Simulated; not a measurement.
Input file:

```yaml
crystal:
  periodic: [false, false, false]
  atoms:
    - {symbol: Si, position_ang: [0.000000, 0.000000, 0.000000]}
    - {symbol: C, position_ang: [0.000000, 0.000000, 3.331000]}
basis:
  gaussian: {orbitals: cc-pVDZ}
total_charge: 1
magnetization: {spin_polarized: true, initial_magnetization: 1}
correlation: {method: ccsdt_q, electrons: outside_noble_gas}
```

```sh
$ dft run in.yaml --threads 1 --pin off --events-out ev --progress --plain --max-ram 2393MiB
```

Log:

```
562 factors; integrals over basis functions are off by at most 1.5e-7 eV
mean field evaluation 1: about -8870.1835 eV, gradient 1.8e1 eV
mean field evaluation 2: about -8870.1840 eV, gradient 1.8e1 eV
mean field evaluation 4: about -8874.7906 eV, gradient 5.4e0 eV
mean field evaluation 8: about -8875.8719 eV, gradient 1.3e0 eV
mean field evaluation 16: about -8877.9725 eV, gradient 1.7e-4 eV
mean field evaluation 32: about -8878.1410 eV, gradient 4.2e-2 eV
mean field evaluation 64: about -8877.8024 eV, gradient 1.1e-5 eV
mean field evaluation 96: about -8876.2465 eV, gradient 2.8e0 eV
mean field evaluation 128: about -8877.5437 eV, gradient 3.9e-3 eV
mean field evaluation 160: about -8875.8872 eV, gradient 1.8e-4 eV
...
mean field -8878.14104536 eV, -326.2656655969 hartree, gradient 2.7e-6 eV, S^2 1.771228; 39 other end points of the search recorded, 0 dependent functions left out
determinant -8878.14104536 eV, -326.2656655969 hartree, with singles and doubles -8881.62011219 eV, -326.3935189445 hartree
determinant -8878.12215181 eV, -326.2649712717 hartree, with singles and doubles -8881.60225465 eV, -326.3928626921 hartree
determinant -8877.97254763 eV, -326.2594734193 hartree, with singles and doubles -8881.50890826 eV, -326.3894322754 hartree
determinant -8877.80237450 eV, -326.2532196725 hartree, with singles and doubles -8881.25593006 eV, -326.3801354981 hartree
determinant -8877.77391786 eV, -326.2521739102 hartree, with singles and doubles -8881.25803048 eV, -326.3802126874 hartree
determinant -8877.54371504 eV, -326.2437141123 hartree, with singles and doubles -8881.12903114 eV, -326.3754720489 hartree
determinant -8877.52421302 eV, -326.2429974263 hartree, with singles and doubles -8881.11158812 eV, -326.3748310297 hartree
determinant -8877.51410225 eV, -326.2426258623 hartree, with singles and doubles -8881.08503088 eV, -326.3738550694 hartree
determinant -8877.48121985 eV, -326.2414174565 hartree, with singles and doubles -8881.05322924 eV, -326.3726863807 hartree
determinant -8877.37120852 eV, -326.2373746149 hartree, with singles and doubles -8881.02150257 eV, -326.3715204467 hartree
determinant -8877.14964823 eV, -326.2292324242 hartree, with singles and doubles -8880.74789747 eV, -326.3614656450 hartree
determinant -8877.11344502 eV, -326.2279019810 hartree, with singles and doubles -8880.70661080 eV, -326.3599483878 hartree
determinant -8877.09792380 eV, -326.2273315866 hartree, with singles and doubles -8880.70904135 eV, -326.3600377089 hartree
determinant -8877.07087077 eV, -326.2263374059 hartree, with singles and doubles -8880.69284677 eV, -326.3594425691 hartree
determinant -8876.18226574 eV, -326.1936817734 hartree, with singles and doubles -8880.42842160 eV, -326.3497251233 hartree
determinant -8875.91850703 eV, -326.1839888196 hartree, with singles and doubles -8880.71663577 eV, -326.3603167987 hartree
determinant -8875.56894718 eV, -326.1711427321 hartree, with singles and doubles -8879.80573144 eV, -326.3268416819 hartree
determinant -8875.37254527 eV, -326.1639250950 hartree, with singles and doubles -8879.59294110 eV, -326.3190217810 hartree
determinant -8875.34454246 eV, -326.1628960109 hartree, with singles and doubles -8879.51472784 eV, -326.3161474969 hartree
determinant -8875.26958978 eV, -326.1601415505 hartree, with singles and doubles -8879.47331292 eV, -326.3146255266 hartree
determinant -8878.14104536 eV, -326.2656655969 hartree, with singles and doubles -8881.61949080 eV, -326.3934961089 hartree
determinant -8878.12215181 eV, -326.2649712717 hartree, with singles and doubles -8881.60132906 eV, -326.3928286772 hartree
determinant -8877.97254763 eV, -326.2594734193 hartree, with singles and doubles -8881.51837033 eV, -326.3897800002 hartree
determinant -8877.80237450 eV, -326.2532196725 hartree, with singles and doubles -8881.25605420 eV, -326.3801400601 hartree
determinant -8877.77391786 eV, -326.2521739102 hartree, with singles and doubles -8881.25947699 eV, -326.3802658455 hartree
determinant -8877.54371504 eV, -326.2437141123 hartree, with singles and doubles -8881.22538733 eV, -326.3790130735 hartree
determinant -8877.52421302 eV, -326.2429974263 hartree, with singles and doubles -8881.20392146 eV, -326.3782242176 hartree
determinant -8877.51410225 eV, -326.2426258623 hartree, with singles and doubles -8881.18736270 eV, -326.3776156942 hartree
determinant -8875.88719553 eV, -326.1828381434 hartree, with singles and doubles -8881.13975386 eV, -326.3758661016 hartree
6 core orbitals not correlated: weight in the atoms' cores, before any rotation towards them, 1.000 or more for the frozen orbitals, at most 0.000 for the correlated occupied ones
reference -8878.14104536 eV, -326.2656655969 hartree; 4, 3 occupied and 22, 23 virtual orbitals, 562 factors
second order -2.40116339 eV of doubles, -0.00000000 eV of singles
...
cycle  12  -3.57352246 eV  change    1.6e-7 eV  update   2.8e-7
cycle  13  -3.57352216 eV  change    3.0e-7 eV  update   2.8e-7
cycle  14  -3.57352186 eV  change    2.9e-7 eV  update   2.8e-7
cycle  15  -3.57352174 eV  change    1.3e-7 eV  update   2.6e-7
cycle  16  -3.57352162 eV  change    1.2e-7 eV  update   2.9e-7
cycle  17  -3.57352150 eV  change    1.2e-7 eV  update   3.1e-7
cycle  18  -3.57352139 eV  change    1.2e-7 eV  update   3.1e-7
cycle  19  -3.57352123 eV  change    1.5e-7 eV  update   2.9e-7
cycle  20  -3.57352106 eV  change    1.7e-7 eV  update   2.5e-7
cycle  21  -3.57352091 eV  change    1.5e-7 eV  update   2.0e-7
perturbative correction -0.01429705 eV, -0.0005254067 hartree
WARN: the results are in doubt because among natural orbitals the method converges to other amplitudes
Total energy: -8881.72886332 eV, -326.3975154748 hartree
In doubt: among natural orbitals the method converges to other amplitudes
```

The determinant's ⟨S²⟩ is 1.77 against 0.75 for a pure state.

Ran on 1 thread of AMD EPYC 7R43, shared host: 32 s wall, 0.2 GiB peak host memory.
